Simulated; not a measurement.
Input file:

```yaml
crystal:
  periodic: [false, false, false]
  atoms:
    - {symbol: Si, position_ang: [0.000000, 0.000000, 0.000000]}
    - {symbol: S, position_ang: [0.000000, 0.000000, 1.930000]}
basis:
  gaussian: {orbitals: cc-pVDZ, fitting: {mean_field: def2-universal-jkfit}}
magnetization: {spin_polarized: false}
correlation: {method: ccsdt, electrons: valence}
```

```sh
$ dft run in.yaml --threads 1 --pin off --events-out ev --progress --plain --max-ram 2393MiB
```

Q: Roughly how long does this take on 1 thread of Arm Neoverse V1, shared host, and how much host memory?

A: 0.93 s wall and 0.08 GiB.

```
256 factors; integrals over basis functions are off by at most 1.8e-2 eV
mean field evaluation 1: about -18678.9000 eV, gradient 1.7e1 eV
mean field evaluation 2: about -18679.5488 eV, gradient 1.3e1 eV
mean field evaluation 4: about -18680.0926 eV, gradient 1.7e-1 eV
mean field evaluation 8: about -18679.5489 eV, gradient 1.3e1 eV
mean field -18680.09281003 eV, -686.4807489469 hartree, gradient 2.8e-6 eV, S^2 0.000000; 0 other end points of the search recorded, 0 dependent functions left out
10 core orbitals not correlated: weight in the atoms' cores, before any rotation towards them, 1.000 or more for the frozen orbitals, at most 0.000 for the correlated occupied ones
reference -18680.09281003 eV, -686.4807489469 hartree; 5, 5 occupied and 21, 21 virtual orbitals, 256 factors
second order -5.53497448 eV of doubles, -0.00000000 eV of singles
cycle   1  -5.83912104 eV  change   -3.0e-1 eV  update   1.1e-1
cycle   2  -6.19124653 eV  change   -3.5e-1 eV  update   6.4e-2
cycle   3  -6.48148734 eV  change   -2.9e-1 eV  update   3.4e-2
cycle   4  -6.44655670 eV  change    3.5e-2 eV  update   1.0e-2
cycle   5  -6.44699821 eV  change   -4.4e-4 eV  update   4.8e-3
cycle   6  -6.45120024 eV  change   -4.2e-3 eV  update   1.3e-3
cycle   7  -6.45132199 eV  change   -1.2e-4 eV  update   5.4e-4
cycle   8  -6.45100306 eV  change    3.2e-4 eV  update   1.7e-4
cycle   9  -6.45110017 eV  change   -9.7e-5 eV  update   6.8e-5
cycle  10  -6.45111875 eV  change   -1.9e-5 eV  update   2.6e-5
cycle  11  -6.45111156 eV  change    7.2e-6 eV  update   1.2e-5
cycle  12  -6.45112295 eV  change   -1.1e-5 eV  update   4.1e-6
cycle  13  -6.45112221 eV  change    7.4e-7 eV  update   1.8e-6
cycle  14  -6.45112318 eV  change   -9.7e-7 eV  update   5.2e-7
cycle  15  -6.45112349 eV  change   -3.1e-7 eV  update   1.9e-7
Total energy: -18686.54393352 eV, -686.7178233626 hartree
```

The T1 diagnostic is 0.026.
